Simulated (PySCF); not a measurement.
# CN (SMILES [C]#N) at 3 levels

We compute a comparison of 3 runs (UB2PLYP/STO-3G, UPBE0/STO-3G, UMP2/STO-3G) of CN. Input form: a Python script.

The calculation is run with PySCF 2.14.0.

20 further runs of the same task are left out: 6 that didn't finish, 14 set aside as unsound or not needed.

## 1. The structure to begin with

CN has 2 atoms, charge 0, and is taken as a doublet. SMILES: `[C]#N`. The C1–N2 distance was set to 3.248 Å, away from the relaxed value.

## 2. The energy at UB2PLYP/STO-3G (run 1)

File geometry.xyz:

```xyz
2
CN
C      2.279794    -0.737851     1.173938
N     -0.495600     0.160400    -0.255200
```

File calc.py:

```python
from pyscf import gto, dft, mp

mol = gto.Mole()
mol.atom = 'geometry.xyz'
mol.verbose = 4
mol.spin = 1
mol.basis = 'sto-3g'
mol.max_memory = 1860
mol.build()

mf = dft.UKS(mol)
mf.xc = '0.53*HF + 0.47*B88, 0.73*LYP'
mf.grids.level = 5
mf.conv_tol = 1e-10
mf.kernel()
if not mf.converged:
    mf = mf.newton().run(mf.mo_coeff, mf.mo_occ)

pt = mp.MP2(mf, frozen=2).run()
etot = mf.e_tot + 0.27 * pt.e_corr
print('PT2 part  %.8f' % (0.27 * pt.e_corr))
print(f'total energy: {etot:.8f} hartree')
```

On the command line:

```sh
$ OMP_NUM_THREADS=1 python calc.py
```

The program printed:

```text
PySCF version 2.14.0

[... 52 lines left out ...]
WARN: beta  nocc = 6  HOMO -0.120888904897049 >= LUMO -0.120888843820026
[... 42 lines left out ...]
WARN: beta  nocc = 6  HOMO -0.133395157033023 >= LUMO -0.133055275712322
[... 41 lines left out ...]
SCF not converged.
[... 67 lines left out ...]
converged SCF energy = -91.1402861301021  <S^2> = 2.7444837  2S+1 = 3.4609153
[... 1 line left out ...]
******** <class 'pyscf.mp.ump2.UMP2'> ********
nocc = (np.int64(5), np.int64(4)), nmo = (8, 8)
frozen orbitals 2
E(UMP2) = -91.1542554036986  E_corr = -0.0139692735965713
E(SCS-UMP2) = -91.1570441465371  E_corr = -0.0167580164350366
E_corr(same-spin) = -5.89832405649892e-06
E_corr(oppo-spin) = -0.0139633752725148
PT2 part  -0.00377170
total energy: -91.14405783 hartree
```

Run time: 13 s. Hardware: 1 thread of Arm Neoverse V1, shared host; peak memory 0.28 GiB.

## 3. The energy at UPBE0/STO-3G (run 2)

File calc.py:

```python
from pyscf import gto, dft

molecule = gto.M(
    atom='''
C    2.279794  -0.737851   1.173938
N   -0.495600   0.160400  -0.255200
''',
    verbose=4,
    max_memory=1860,
    basis='sto-3g',
    spin=1,
)

myscf = dft.UKS(molecule)
myscf.xc = 'pbe0'
myscf.grids.level = 5
myscf.conv_tol = 1e-10
myscf.kernel()
if not myscf.converged:
    myscf = myscf.newton().run(myscf.mo_coeff, myscf.mo_occ)

e_tot = myscf.e_tot
print('E = %.10f Eh' % e_tot)
```

On the command line:

```sh
$ OMP_NUM_THREADS=1 python calc.py
```

The program printed:

```text
PySCF version 2.14.0

[... 49 lines left out ...]
WARN: beta  nocc = 6  HOMO -0.136960911810943 >= LUMO -0.136960810625349
[... 58 lines left out ...]
WARN: beta  nocc = 6  HOMO 0.0163065725913376 >= LUMO 0.0163900017257668
[... 19 lines left out ...]
WARN: HOMO 0.150622158305533 >= LUMO 0.146804998090416
[... 52 lines left out ...]
converged SCF energy = -91.1434044982657  <S^2> = 2.7389571  2S+1 = 3.4577201
E = -91.1434044983 Eh
```

Wall time 3.6 s (1 thread of Arm Neoverse V1, shared host); peak memory 0.15 GiB.

## 4. A single-point energy at UMP2/STO-3G (run 3)

File run.py:

```python
from pyscf import gto, scf, mp

molecule = gto.M(
    atom='''
C      4.308186    -1.394336     2.218421
N     -0.936548     0.303112    -0.482258
''',
    unit='bohr',
    max_memory=1860,
    basis='sto-3g',
    spin=1,
    verbose=4,
)

hf = scf.UHF(molecule)
hf.conv_tol = 1e-10
hf.kernel()
if not hf.converged:
    hf = hf.newton().run(hf.mo_coeff, hf.mo_occ)

pt = mp.MP2(hf, frozen=2).run()
e_tot = pt.e_tot
print(f'total energy: {e_tot:.8f} hartree')
```

On the command line:

```sh
$ OMP_NUM_THREADS=1 python run.py
```

The program printed:

```text
PySCF version 2.14.0

[... 36 lines left out ...]
WARN: beta  nocc = 6  HOMO -0.0905048457152075 >= LUMO -0.0905048457152068
[... 12 lines left out ...]
WARN: beta  nocc = 6  HOMO -0.00412504462172646 >= LUMO -0.00409374457925297
[... 1 line left out ...]
WARN: HOMO -0.00412504462172646 >= LUMO -0.00409374457925297
[... 42 lines left out ...]
converged SCF energy = -90.9175260119445  <S^2> = 2.7476244  2S+1 = 3.4627298
[... 1 line left out ...]
******** <class 'pyscf.mp.ump2.UMP2'> ********
nocc = (np.int64(5), np.int64(4)), nmo = (8, 8)
frozen orbitals 2
E(UMP2) = -90.9274136539683  E_corr = -0.00988764202373654
E(SCS-UMP2) = -90.9293875563993  E_corr = -0.0118615444547951
E_corr(same-spin) = -4.1838157946669e-06
E_corr(oppo-spin) = -0.00988345820794188
total energy: -90.92741365 hartree
```

Run time: 0.83 s. Hardware: 1 thread of Arm Neoverse V1, shared host; peak memory 0.12 GiB.

## 5. The series

| run | level | frozen core orbitals | integration grid | energy (Eh) | dipole moment (D) of the reference | HOMO energy (eV) | LUMO energy (eV) | wall time |
| --- | --- | --- | --- | --- | --- | --- | --- | --- |
| 1 | UB2PLYP/STO-3G | 2 | 5 | -91.144058 | 0.02 | -5.72 | 2.64 | 13 s |
| 2 | UPBE0/STO-3G | – | 5 | -91.143404 | 0.06 | -3.89 | 0.18 | 3.6 s |
| 3 | UMP2/STO-3G | 2 | – | -90.927414 | 0.01 | -8.92 | 6.41 | 0.83 s |

## 6. Summary of results

```
                                                         quantity         value
                                              run 3: total energy  -90.92741 Eh
                      run 3: dipole moment (Hartree–Fock density)        0.01 D
run 3: HOMO energy (Hartree–Fock orbitals) (highest over α and β)      -8.92 eV
 run 3: LUMO energy (Hartree–Fock orbitals) (lowest over α and β)       6.41 eV
               run 3: correlation energy (2 core orbitals frozen)      -9.9 mEh
                         run 3: ⟨S²⟩ of the reference determinant         2.748
```

**Reading.** Totals of different functionals can't be ranked against each other. In runs 1, 2, 3 the basis is minimal, so the values are rough. Spin contamination of the reference: run 3 ⟨S²⟩ = 2.75, run 1 ⟨S²⟩ = 2.74, run 2 ⟨S²⟩ = 2.74. Where it is this large, the reference is a mixture of spin states, and values that rest on it are in doubt. All runs together took 17 s, the longest 13 s.
